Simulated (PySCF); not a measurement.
**doublet [C2H2Cl2]+ at 6 levels**

We compute a comparison of 6 runs (U-r2SCAN/def2-SVPD, U-revPBE/def2-SVPD, UBLYP/def2-SVPD, UM06-L/def2-SVPD, UPBE/def2-SVPD, USVWN5/def2-SVPD) of doublet [C2H2Cl2]+. The job is set up through a Python script.

The results are computed with PySCF 2.14.0.

2 further runs of the same task are left out: 2 set aside as unsound or not needed.

## 1. Starting point

The species is [C2H2Cl2]+ (6 atoms), meant as a doublet with charge +1. SMILES of the parent species: `Cl/C=C/Cl`. Geometry: relaxed at PBE0-D4/def2-TZVP. That shape belongs to the parent species and isn't relaxed for this state.

Bond lengths: Cl1–C2 1.714 Å, C2–C3 1.322 Å, C3–Cl4 1.714 Å, C2–H5 1.082 Å, C3–H6 1.082 Å. Angles: Cl1–C2–C3 121.7°, C2–C3–Cl4 121.7°, Cl1–C2–H5 114.9°, C3–C2–H5 123.4°, C2–C3–H6 123.4°, Cl4–C3–H6 114.9°.

## 2. A single-point energy at U-r2SCAN/def2-SVPD (run 1)

start.xyz reads:

```xyz
6
C2H2Cl2
Cl     1.726250    -0.267740     1.230110
C      0.613530    -0.235150    -0.073010
C     -0.613540     0.235140     0.072990
Cl    -1.726280     0.267740    -1.230080
H      0.994090    -0.624970    -1.007430
H     -0.994050     0.624960     1.007430
```

calc.py reads:

```python
from pyscf import gto, dft

mol = gto.M(
    atom='start.xyz',
    basis='def2-svpd',
    spin=1,
    verbose=3,
    charge=1,
    max_memory=1860,
)

ks = dft.UKS(mol)
ks.xc = 'r2scan'
ks.conv_tol = 1e-10
ks.grids.level = 5
ks.kernel()
if not ks.converged:
    ks = ks.newton().run(ks.mo_coeff, ks.mo_occ)

etot = ks.e_tot
print('Final energy', etot)
```

Started as:

```
$ OMP_NUM_THREADS=1 python calc.py
```

The program printed:

```text
converged SCF energy = -996.997179842354  <S^2> = 0.75258783  2S+1 = 2.0025862
Final energy -996.9971798423538
```

Run time: 97 s. Hardware: 1 thread of Arm Neoverse V1, shared host; peak memory 0.64 GiB.

## 3. A single-point energy at U-revPBE/def2-SVPD (run 2)

input.py reads:

```python
from pyscf import gto, dft

mol = gto.M(
    atom='''
Cl     3.262140    -0.505955     2.324571
C      1.159404    -0.444369    -0.137969
C     -1.159423     0.444350     0.137931
Cl    -3.262196     0.505955    -2.324514
H      1.878558    -1.181022    -1.903767
H     -1.878482     1.181003     1.903767
''',
    basis='def2-svpd',
    verbose=4,
    spin=1,
    max_memory=1860,
    unit='bohr',
    charge=1,
)

mf = dft.UKS(mol, xc='revpbe')
mf.grids.level = 5
mf.conv_tol = 1e-10
mf.kernel()
if not mf.converged:
    mf = mf.newton().run(mf.mo_coeff, mf.mo_occ)

e_tot = mf.e_tot
print('Final energy', e_tot)
```

Started as:

```
$ OMP_NUM_THREADS=1 python input.py
```

The program printed:

```text
PySCF version 2.14.0

[... 102 lines left out ...]
converged SCF energy = -996.923839737054  <S^2> = 0.75111423  2S+1 = 2.0011139
Final energy -996.9238397370541
```

Wall time 38 s (1 thread of Arm Neoverse V1, shared host); peak memory 0.61 GiB.

Runs 3 to 5 aren't shown in full; the table further down has their settings and results.

## 4. The energy at USVWN5/def2-SVPD (run 6)

input.py reads:

```python
from pyscf import gto, dft

mol = gto.M(
    atom='''
Cl       1.726250      -0.267740       1.230110
C        0.613530      -0.235150      -0.073010
C       -0.613540       0.235140       0.072990
Cl      -1.726280       0.267740      -1.230080
H        0.994090      -0.624970      -1.007430
H       -0.994050       0.624960       1.007430
''',
    verbose=4,
    charge=1,
    spin=1,
    basis='def2-svpd',
    max_memory=1860,
)

mf = dft.UKS(mol)
mf.xc = 'svwn'
mf.conv_tol = 1e-10
mf.grids.level = 5
mf.kernel()
if not mf.converged:
    mf = mf.newton().run(mf.mo_coeff, mf.mo_occ)

e_final = mf.e_tot
print('E = %.10f Eh' % e_final)
```

Started as:

```
$ OMP_NUM_THREADS=1 python input.py
```

The program printed:

```text
PySCF version 2.14.0

[... 102 lines left out ...]
converged SCF energy = -993.423650051102  <S^2> = 0.75056908  2S+1 = 2.000569
E = -993.4236500511 Eh
```

Run time: 25 s. Hardware: 1 thread of Arm Neoverse V1, shared host; peak memory 0.4 GiB.

## 5. The series

| run | level | energy (Eh) | HOMO energy (eV) | LUMO energy (eV) | ⟨S²⟩ | wall time |
| --- | --- | --- | --- | --- | --- | --- |
| 1 | U-r2SCAN/def2-SVPD | -996.997180 | -13.71 | -12.52 | 0.753 | 97 s |
| 2 | U-revPBE/def2-SVPD | -996.923840 | -13.28 | -12.51 | 0.751 | 38 s |
| 3 | UBLYP/def2-SVPD | -997.073562 | -13.11 | -12.40 | 0.751 | 38 s |
| 4 | UM06-L/def2-SVPD | -997.094310 | -13.58 | -12.69 | 0.752 | 91 s |
| 5 | UPBE/def2-SVPD | -996.633637 | -13.32 | -12.57 | 0.751 | 38 s |
| 6 | USVWN5/def2-SVPD | -993.423650 | -13.38 | -12.82 | 0.751 | 25 s |

## 6. Summary of results

```
                                 quantity          value
                      run 6: total energy  -993.42365 Eh
run 6: HOMO energy (highest over α and β)      -13.38 eV
 run 6: LUMO energy (lowest over α and β)      -12.82 eV
                              run 6: ⟨S²⟩          0.751
```

Totals of different functionals can't be ranked against each other. All runs together took 5.4 min, the longest 97 s.
